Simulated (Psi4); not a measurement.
# H2SO4 (SMILES O=S(=O)(O)O) at M06-L/def2-SVP

What is the energy change on altering one bond length of H2SO4 at M06-L/def2-SVP? 

The results are computed with Psi4 1.11.

7 further runs of the same task are left out: 5 that didn't finish, 2 set aside as unsound or not needed.

### Step 1. The molecule

The species is H2SO4 (7 atoms), meant as a singlet with charge 0. SMILES: `O=S(=O)(O)O`. The coordinates come from a PBE0-D4/def2-TZVP relaxation. This is one conformer, not always the lowest.

Bond lengths: O1–S2 1.409 Å, S2–O3 1.426 Å, S2–O4 1.579 Å, S2–O5 1.580 Å, O4–H6 0.966 Å, O5–H7 0.966 Å. Angles: O1–S2–O3 123.8°, O1–S2–O4 106.4°, O1–S2–O5 106.5°, O3–S2–O4 108.0°, O3–S2–O5 107.9°, O4–S2–O5 102.2°, S2–O4–H6 108.8°, S2–O5–H7 108.8°.

### Step 2. Energy and forces at M06-L/def2-SVP

input.json

```json
{
  "schema_name": "qcschema_input",
  "schema_version": 1,
  "molecule": {
    "schema_name": "qcschema_molecule",
    "schema_version": 2,
    "symbols": ["O", "S", "O", "O", "O", "H", "H"],
    "geometry": [0.71537472, -2.9897735, 1.61157734, -0.0475833, -0.88781223, 0.16646597, -1.77864802, -1.03214951, -1.89299535, -1.08508074, 1.1350262, 2.10039279, 2.45002992, 0.41279177, -0.82465758, -2.35473103, 2.14997921, 1.2681763, 2.10063846, 1.21195695, -2.42897837],
    "molecular_charge": 0,
    "molecular_multiplicity": 1,
    "fix_symmetry": "c1",
    "fix_com": true,
    "fix_orientation": true
  },
  "driver": "gradient",
  "model": {
    "method": "m06-l",
    "basis": "def2-SVP"
  },
  "keywords": {
    "puream": true,
    "e_convergence": 1e-09,
    "d_convergence": 1e-08,
    "scf_type": "pk",
    "dft_radial_points": 99,
    "dft_spherical_points": 590,
    "scf_properties": ["DIPOLE", "MULLIKEN_CHARGES", "QUADRUPOLE"]
  }
}
```

Started as:

```console
psi4 --qcschema input.json -n 1 --memory 2200MB
```

stdout (excerpt; [...] marks lines left out):

```text
[...]
  Running in c1 symmetry.
[...]
  Nuclear repulsion =  290.883803957897442
[...]
  Multiplicity = 1
[...]
  Nalpha       = 25
  Nbeta        = 25
[...]
    Number of basis functions: 84
[...]
   @RKS iter   1:  -699.43287502064300    7.44177e-01   1.24141e-02 ADIIS/DIIS
[...]
   @RKS iter  11:  -699.82302698639842   -1.11413e-11   6.40788e-09 DIIS
[...]
    Orbital Energies [Eh]
    ---------------------
    Doubly Occupied:
       1A    -88.785335     2A    -19.047548     3A    -19.047428
       4A    -18.992872     5A    -18.987807     6A     -8.148200
       7A     -6.061321     8A     -6.060615     9A     -6.058511
      10A     -1.176642    11A     -1.055342    12A     -1.031567
      13A     -1.018865    14A     -0.669315    15A     -0.592325
      16A     -0.512259    17A     -0.479363    18A     -0.454068
      19A     -0.410162    20A     -0.387051    21A     -0.362109
      22A     -0.350467    23A     -0.314369    24A     -0.307582
      25A     -0.300857
[...]
  @RKS Final Energy:  -699.82302698639842
   => Energetics <=
    Nuclear Repulsion Energy =            290.8838039578974417
    One-Electron Energy =               -1541.2504537509892089
    Two-Electron Energy =                 611.5418727303388096
    DFT Exchange-Correlation Energy =     -60.9982499236454956
    Empirical Dispersion Energy =           0.0000000000000000
    VV10 Nonlocal Energy =                  0.0000000000000000
    Total Energy =                       -699.8230269863984176
[...]
 Multipole Moments:
 ------------------------------------------------------------------------------------
     Multipole            Electronic (a.u.)      Nuclear  (a.u.)        Total (a.u.)
 ------------------------------------------------------------------------------------
 L = 1.  Multiply by 2.5417464519 to convert [e a0] to [Debye]
 Dipole X            :         -1.6208025            1.3979817           -0.2228209
 Dipole Y            :         32.0382442          -30.6358998            1.4023444
 Dipole Z            :        -10.0834117            9.4571910           -0.6262206
 Magnitude           :                                                    1.5518928
 L = 2.  Multiply by 1.3450342976 to convert [e a0^2] to [Debye ang]
 Quadrupole XX       :       -122.3159203           96.8368396          -25.4790806
 Quadrupole XY       :          5.0223041           -6.0265834           -1.0042793
[...]
  Mulliken Charges: (a.u.)
   Center  Symbol    Alpha    Beta     Spin     Total
       1     O     4.21851  4.21851  0.00000 -0.43703
       2     S     7.40118  7.40118  0.00000  1.19764
       3     O     4.24659  4.24659  0.00000 -0.49317
       4     O     4.17972  4.17972  0.00000 -0.35945
       5     O     4.18002  4.18002  0.00000 -0.36004
       6     H     0.38703  0.38703  0.00000  0.22593
       7     H     0.38694  0.38694  0.00000  0.22612
   Total alpha = 25.00000, Total beta = 25.00000, Total charge = -0.00000
[...]
  -Total Gradient:
     Atom            X                  Y                   Z
    ------   -----------------  -----------------  -----------------
       1       -0.012334901812     0.027986251859    -0.021865972799
       2        0.002043843698     0.001543690862     0.002112145283
       3        0.023108620488     0.000267488818     0.027887854563
       4        0.006366197400    -0.015567151503    -0.016767271608
       5       -0.020773356362    -0.010052580205     0.005633430891
       6        0.001891721659    -0.002279522579     0.000466990923
       7       -0.000392568601    -0.001769063051     0.002371738078
[...]
```

The result, in JSON:

```text
{
 "driver": "gradient",
 "model": {
  "method": "m06-l",
  "basis": "def2-SVP"
 },
 "success": true,
 "return_result": [-0.012334901812456223, 0.027986251859117406, -0.021865972798851996, 0.002043843697779796, 0.0015436908620153622, 0.002112145283354225, 0.02310862048830159, 0.00026748881778844956, 0.027887854562774483, 0.006366197400495183, -0.015567151502649864, -0.01676727160839625, -0.020773356362063622, -0.010052580204645348, 0.00563343089133006, 0.0018917216590264019, -0.002279522578799792, 0.00046699092348437277, -0.0003925686010902568, -0.0017690630506824734, 0.002371738078441432],
 "properties": {
  "calcinfo_nbasis": 84,
  "calcinfo_nmo": 84,
  "calcinfo_nalpha": 25,
  "calcinfo_nbeta": 25,
  "calcinfo_natom": 7,
  "nuclear_repulsion_energy": 290.88380395789744,
  "return_energy": -699.8230269863984,
  "return_gradient": [-0.012334901812456223, 0.027986251859117406, -0.021865972798851996, 0.002043843697779796, 0.0015436908620153622, 0.002112145283354225, 0.02310862048830159, 0.00026748881778844956, 0.027887854562774483, 0.006366197400495183, -0.015567151502649864, -0.01676727160839625, -0.020773356362063622, -0.010052580204645348, 0.00563343089133006, 0.0018917216590264019, -0.002279522578799792, 0.00046699092348437277, -0.0003925686010902568, -0.0017690630506824734, 0.002371738078441432],
  "scf_one_electron_energy": -1541.2504537509892,
  "scf_two_electron_energy": 611.5418727303388,
  "scf_xc_energy": -60.998249923645496,
  "scf_dipole_moment": [-0.22282087637384995, 1.4023443804026705, -0.6262206145314888],
  "scf_total_energy": -699.8230269863984,
  "scf_total_gradient": [-0.012334901812456223, 0.027986251859117406, -0.021865972798851996, 0.002043843697779796, 0.0015436908620153622, 0.002112145283354225, 0.02310862048830159, 0.00026748881778844956, 0.027887854562774483, 0.006366197400495183, -0.015567151502649864, -0.01676727160839625, -0.020773356362063622, -0.010052580204645348, 0.00563343089133006, 0.0018917216590264019, -0.002279522578799792, 0.00046699092348437277, -0.0003925686010902568, -0.0017690630506824734, 0.002371738078441432],
  "scf_iterations": 11
 }
}
```

It took 32 s on 1 thread of AMD EPYC 7R43 (Zen 3), shared host; peak memory 1.3 GiB.

### Step 3. The distorted shape: the energy at M06-L/def2-SVP

job.json

```json
{
 "schema_name": "qcschema_input",
 "schema_version": 1,
 "molecule": {
  "schema_name": "qcschema_molecule",
  "schema_version": 2,
  "symbols": ["O", "S", "O", "O", "O", "H", "H"],
  "geometry": [2.10023595, -2.87430367, 3.25915773, 1.33727792, -0.77234241, 1.81404637, -1.77864802, -1.03214951, -1.89299535, 0.29978048, 1.25049603, 3.74797319, 3.83489114, 0.5282616, 0.82292281, -0.96986981, 2.26544903, 2.9157567, 3.48549968, 1.32742678, -0.78139797],
  "molecular_charge": 0,
  "molecular_multiplicity": 1,
  "fix_symmetry": "c1",
  "fix_com": true,
  "fix_orientation": true
 },
 "driver": "energy",
 "model": {
  "method": "m06-l",
  "basis": "def2-SVP"
 },
 "keywords": {
  "puream": true,
  "e_convergence": 1e-09,
  "d_convergence": 1e-08,
  "scf_type": "pk",
  "dft_radial_points": 99,
  "dft_spherical_points": 590,
  "scf_properties": ["QUADRUPOLE", "MAYER_INDICES", "MULLIKEN_CHARGES"]
 }
}
```

Started as:

```console
psi4 --qcschema job.json -n 1 --memory 2200MB
```

stdout (excerpt; [...] marks lines left out):

```text
[...]
  Running in c1 symmetry.
[...]
  Nuclear repulsion =  257.002557921669506
[...]
  Multiplicity = 1
[...]
  Nalpha       = 25
  Nbeta        = 25
[...]
    Number of basis functions: 84
[...]
   @RKS iter   1:  -699.00627726922414    4.22593e-01   1.37758e-02 ADIIS/DIIS
[...]
   @RKS iter  15:  -699.61763404824853   -1.38698e-11   5.02804e-09 DIIS
[...]
  @RKS Final Energy:  -699.61763404824853
   => Energetics <=
    Nuclear Repulsion Energy =            257.0025579216695064
    One-Electron Energy =               -1473.8128513031510920
    Two-Electron Energy =                 577.9222789572431793
    DFT Exchange-Correlation Energy =     -60.7296196240100485
    Empirical Dispersion Energy =           0.0000000000000000
    VV10 Nonlocal Energy =                  0.0000000000000000
    Total Energy =                       -699.6176340482485330
[...]
 Multipole Moments:
 ------------------------------------------------------------------------------------
     Multipole            Electronic (a.u.)      Nuclear  (a.u.)        Total (a.u.)
 ------------------------------------------------------------------------------------
 L = 1.  Multiply by 2.5417464519 to convert [e a0] to [Debye]
 Dipole X            :        -59.2073985           59.5621530            0.3547545
 Dipole Y            :         27.2757864          -25.7861672            1.4896193
 Dipole Z            :        -78.6047794           78.6555677            0.0507883
 Magnitude           :                                                    1.5321214
 L = 2.  Multiply by 1.3450342976 to convert [e a0^2] to [Debye ang]
 Quadrupole XX       :       -246.9847446          220.6690570          -26.3156877
 Quadrupole XY       :         28.9290473          -28.4973097            0.4317376
[...]
  Mulliken Charges: (a.u.)
   Center  Symbol    Alpha    Beta     Spin     Total
       1     O     4.20544  4.20544  0.00000 -0.41087
       2     S     7.50835  7.50835  0.00000  0.98331
       3     O     4.17845  4.17845  0.00000 -0.35690
       4     O     4.17340  4.17340  0.00000 -0.34680
       5     O     4.17369  4.17369  0.00000 -0.34739
       6     H     0.38038  0.38038  0.00000  0.23923
       7     H     0.38029  0.38029  0.00000  0.23942
   Total alpha = 25.00000, Total beta = 25.00000, Total charge = -0.00000
  Mayer Bond Indices:
[...]
```

The result, in JSON:

```text
{
 "driver": "energy",
 "model": {
  "method": "m06-l",
  "basis": "def2-SVP"
 },
 "success": true,
 "return_result": -699.6176340482485,
 "properties": {
  "calcinfo_nbasis": 84,
  "calcinfo_nmo": 84,
  "calcinfo_nalpha": 25,
  "calcinfo_nbeta": 25,
  "calcinfo_natom": 7,
  "nuclear_repulsion_energy": 257.0025579216695,
  "return_energy": -699.6176340482485,
  "scf_one_electron_energy": -1473.812851303151,
  "scf_two_electron_energy": 577.9222789572432,
  "scf_xc_energy": -60.72961962401005,
  "scf_dipole_moment": [0.35475451449794093, 1.4896192909877044, 0.05078826318677443],
  "scf_total_energy": -699.6176340482485,
  "scf_iterations": 15
 }
}
```

It took 33 s on 1 thread of AMD EPYC 7R43 (Zen 3), shared host; peak memory 1.2 GiB.

### Step 4. What came out

At M06-L/def2-SVP:

| quantity | value |
| --- | --- |
| first shape: total energy | -699.82303 Eh |
| first shape: dipole moment | 3.94 D |
| first shape: HOMO energy | -8.19 eV |
| first shape: LUMO energy | 0.05 eV |
| first shape: HOMO–LUMO gap | 8.24 eV |
| first shape: largest force on an atom | 1.933 eV/Å |
| distorted shape: total energy | -699.61763 Eh |
| distorted shape: dipole moment | 3.89 D |
| distorted shape: HOMO energy | -5.83 eV |
| distorted shape: LUMO energy | -5.34 eV |
| distorted shape: HOMO–LUMO gap | 0.49 eV |
| energy change with the S2–O3 bond stretched from 1.426 to 2.566 Å | 5.589 eV |

In words: One bond (distorted shape) is far stretched, which a spin-restricted single reference describes badly; a broken-symmetry solution may lie lower. With the S2–O3 bond stretched from 1.426 to 2.566 Å the energy rises by 5.59 eV (129 kcal/mol). The first shape isn't relaxed at this level, so the change isn't measured from a minimum. A restricted reference can't describe the breaking bond well at this length. The largest force (first shape) is 1.93 eV/Å: the shape isn't a stationary point for this species at this level. Mulliken charges (first shape) run from -0.49 on O3 to +1.20 on S2. Mulliken charges (distorted shape) run from -0.41 on O1 to +0.98 on S2; they depend strongly on the basis.
